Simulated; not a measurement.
Input (CCSD(T)/6-31G):

Input:
```yaml
crystal:
  periodic: [false, false, false]
  atoms:
    - {symbol: C, position_ang: [-0.16649132, 0.77560483, 0.01113563]}
    - {symbol: O, position_ang: [-0.09158675, -0.73334912, -0.01012874]}
    - {symbol: H, position_ang: [0.83810554, -1.00422090, -0.01541851]}
    - {symbol: H, position_ang: [0.44817495, 1.09642783, 0.89008978]}
    - {symbol: H, position_ang: [0.44536144, 1.12095706, -0.86045513]}
basis:
  gaussian:
    orbitals: 6-31G
total_charge: -1
magnetization: {spin_polarized: false}
correlation: {method: ccsd_t, electrons: outside_noble_gas}
```

End of the output:

```
integrals: 0.00 GiB planned
298 factors; integrals over basis functions are off by at most 2.9e-4 eV
mean field: 0.05 GiB planned
mean field evaluation 1: about -3108.4606 eV, gradient 1.8e1 eV
mean field evaluation 2: about -3108.4724 eV, gradient 1.8e1 eV
mean field evaluation 4: about -3109.4901 eV, gradient 2.8e0 eV
mean field evaluation 8: about -3109.5227 eV, gradient 6.0e-4 eV
mean field evaluation 16: about -3109.4825 eV, gradient 2.8e0 eV
mean field -3109.52270439 eV, -114.2728516762 hartree, gradient 1.7e-6 eV, S^2 0.000000; 0 other end points of the search recorded, 0 dependent functions left out
2 core orbitals not correlated
reference -3109.52270439 eV, -114.2728516762 hartree; 7, 7 occupied and 15, 15 virtual orbitals, 298 factors
second order -5.82126433 eV of doubles, -0.00000000 eV of singles
coupled cluster: 0.04 GiB planned
cycle   1  -6.05100543 eV  change   -2.3e-1 eV  update   5.8e-2
cycle   2  -6.26595477 eV  change   -2.1e-1 eV  update   1.9e-2
cycle   3  -6.30676958 eV  change   -4.1e-2 eV  update   7.2e-3
cycle   4  -6.30787565 eV  change   -1.1e-3 eV  update   2.3e-3
cycle   5  -6.30843960 eV  change   -5.6e-4 eV  update   1.1e-3
cycle   6  -6.30810497 eV  change    3.3e-4 eV  update   4.8e-4
cycle   7  -6.30790035 eV  change    2.0e-4 eV  update   1.7e-4
cycle   8  -6.30796430 eV  change   -6.4e-5 eV  update   6.6e-5
cycle   9  -6.30796334 eV  change    9.6e-7 eV  update   2.8e-5
cycle  10  -6.30796046 eV  change    2.9e-6 eV  update   9.9e-6
perturbative correction -0.11153160 eV, -0.0040987108 hartree
Total energy: -3115.94219645 eV, -114.5087636582 hartree
```
